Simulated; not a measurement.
A run for the program: R-wB97M-V/def2-TZVPPD on CH4 (SMILES C) with ghost functions. Files ending in .json are basis or fitting sets from the Basis Set Exchange.

Input:
```yaml
crystal:
  periodic: [false, false, false]
  atoms:
    - {symbol: C, position_ang: [0.05417364, 0.05640722, 0.16268498]}
    - {symbol: H, position_ang: [-0.12555833, -0.57143035, 1.03421359]}
    - {symbol: H, position_ang: [-0.57916204, 0.94176924, 0.21288607]}
    - {symbol: H, position_ang: [1.10137235, 0.35710060, 0.13704253]}
    - {symbol: H, position_ang: [-0.18084523, -0.50195570, -0.74246462]}
basis:
  gaussian:
    orbitals: def2-TZVPPD.json
    ghost_atoms:
      - {symbol: C, position_ang: [0.57890423, 1.22414859, 3.77307220]}
      - {symbol: Br, position_ang: [-0.07384951, -0.56563234, 4.22236866]}
      - {symbol: H, position_ang: [0.61472648, 1.29635068, 2.69214979]}
      - {symbol: H, position_ang: [1.56595175, 1.33215414, 4.20866277]}
      - {symbol: H, position_ang: [-0.11672252, 1.94196063, 4.19322043]}
hamiltonian:
  xc: {name: wB97M-V}
scf: {lower_state_search: off}
```

Program output:

```
WARN dft: RAYON_NUM_THREADS=1 ignored (pool sized by the plan → 1); use --threads N
Functional definition: wB97M-V
these checks for a lower state are left out or cut short: stability, starts, cluster_reference, orbital_swaps, neighbouring_geometries, increment
integrals: 0.21 GiB planned
1136 factors; their error is unknown
integrals: 0.25 GiB planned
336 factors; integrals over basis functions are off by at most 3.9e-5 eV
mean field: 1.52 GiB planned
mean field evaluation 1: about -1099.4780 eV, gradient 3.4e1 eV
mean field evaluation 2: about -1100.6557 eV, gradient 2.3e1 eV
mean field evaluation 4: about -1101.8758 eV, gradient 1.1e-1 eV
mean field evaluation 8: about -1101.8677 eV, gradient 4.0e-2 eV
mean field -1101.86773759 eV, -40.4928924836 hartree, gradient 9.1e-6 eV, S^2 0.000000; 0 other end points of the search recorded, 0 dependent functions left out
reference -1101.86777707 eV, -40.4928939344 hartree; 5, 5 occupied and 245, 245 virtual orbitals, 1136 factors
Total energy: -1101.86777707 eV, -40.4928939344 hartree
Checks for a lower state left out: stability, starts, cluster_reference, orbital_swaps, neighbouring_geometries, increment
```

The calculation finished and met its thresholds.

Cost: roughly 6 core-seconds.
